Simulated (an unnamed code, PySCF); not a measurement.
Complex: HCl (SMILES Cl) (first 2 atoms) with HCl (SMILES Cl); geometry from B3LYP-D3(BJ)/def2-TZVP.
(charge 0, multiplicity 1):
```xyz
4

Cl    -0.163     0.379    -0.102
H      0.964    -0.229    -0.196
Cl     0.379     0.137     3.600
H      0.006     0.322     2.381
```

Monomers are frozen at their geometry in the pair; levels with a basis set take the counterpoise correction. Rows marked so take none.

Cores are frozen in the correlated methods. CBS(a, b) extrapolates the correlation energy as X⁻³ and adds the Hartree–Fock energy of set b. Rows in 6-31G* carry no dispersion term and start afresh at each structure (6-31G* with six Cartesian d functions). MP2/6-31G* freezes PySCF's default core.

Run with the unnamed code (Gaussian orbitals); PySCF for 6-31G* rows, the dispersion terms.

| level | interaction energy (meV) |
|---|---|
| HF/aug-cc-pV(D+d)Z | -5.8 |
| BLYP/def2-TZVPPD | ? |
| BLYP-D4/def2-TZVPPD | -90.2 |
| r2SCAN/def2-TZVPPD | -85.5 |
| B3LYP/6-31G* (no counterpoise) | -71.3 |
| CAM-B3LYP-D4/def2-TZVPPD | -91.2 |
| wB97M-V/def2-TZVPPD | ? |
| MP2/6-31G* (no counterpoise) | -69.9 |
| CCSD(T)/CBS(aug-cc-pV(T+d)Z, aug-cc-pV(Q+d)Z) | -87.2 |

Problem. What belongs in the gaps?

Solution. 
- BLYP/def2-TZVPPD, interaction energy (meV): -39.8
- wB97M-V/def2-TZVPPD, interaction energy (meV): -80.2

The unnamed code is an electronic-structure program.
